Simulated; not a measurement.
**Four-centre ligand exchange**

Start structure (CH$_{7}$BO, closed shell), relaxed at PBE0-D4/def2-TZVP:

| atom | x (Å) | y (Å) | z (Å) |
| --- | --- | --- | --- |
| B1 | -0.2228 | -1.3119 | -0.1469 |
| H2 | 0.3370 | -1.2253 | -1.2200 |
| H3 | -1.4225 | -1.1943 | -0.1972 |
| H4 | 0.1805 | -2.2013 | 0.5630 |
| H5 | 1.1953 | -0.0517 | 0.8439 |
| O6 | 0.2523 | 0.0335 | 0.6681 |
| C7 | -0.0167 | 1.2681 | -0.0069 |
| H8 | 0.3346 | 2.0963 | 0.6087 |
| H9 | 0.4583 | 1.2718 | -0.9894 |
| H10 | -1.0964 | 1.3150 | -0.1235 |

The step: CH₄O ([CH3][OH]) + BH₃ → CH₅BO ([BH2][O][CH3]) + H₂; bonds formed: H2–H5; dative contacts that become bonds: B1–O6; bonds broken: B1–H2, H5–O6. Computed with an electronic-structure code (basis: def2-TZVPP and def2-QZVPP); correlated methods freeze the cores. Extrapolation: Hartree–Fock as exp(−7.88 √X), correlation as X^−2.97. Energies below are by CCSD(T) at an estimated basis limit (MP2 extrapolated from triple and quadruple zeta, plus CCSD(T) − MP2 in triple zeta).

Q: What are the electronic barrier and the energy of the step, from the start structure to the end structure? (Judge from chemistry; the value comes from the calculation.)

A: The calculation gives: Barrier 110.1 kJ/mol; step energy -57.2 kJ/mol (downhill); reverse barrier, their difference, 167.3 kJ/mol. Barrier and step energy count from the start structure, the reverse barrier from the end structure.

The saddle point: One imaginary mode of 1332i cm⁻¹.
| pair | start (Å) | saddle (Å) | end (Å) |
| --- | --- | --- | --- |
| B1–O6 | 1.64 | 1.56 | 1.34 |
| H2–H5 | 2.52 | 1.02 | 0.75 |
| B1–H2 | 1.21 | 1.34 | 4.40 |
| H5–O6 | 0.96 | 1.27 | 2.62 |

Zero-point energy (harmonic, PBE0-D4): ZPE is 222.5 kJ/mol at the start and 209.3 kJ/mol at the saddle, so the barrier goes from 110.1 to 96.8 kJ/mol.

First-order rate constant out of the start structure at 898 K by transition-state theory, with harmonic vibrational free energies alone and no tunnelling: ΔA‡ = 104.5 kJ/mol, so k = (kB T/h) exp(−ΔA‡/kB T) ≈ 10^7 s⁻¹ (an order of magnitude at best: rotation, the number of equivalent paths and anharmonicity are left out).

No T1 diagnostic of these runs exceeds 0.015.

The step is the kind of ligand exchange by which a precursor binds to a hydroxyl group, or is hydrolysed, in atomic layer deposition of oxides.

Labels in which every atom is bracketed show which atoms are joined, not bond orders.

For scale, one of the runs: CCSD(T)/def2-TZVPP, 191 basis functions, launched by `dft run in.yaml --threads 2 --pin off --events-out ev --progress --plain --max-ram 4352MiB`. Time: 39 s of wall clock on 2 CPU threads of an Arm Neoverse V2; the host was shared. Peak host memory: 2.2 GiB.
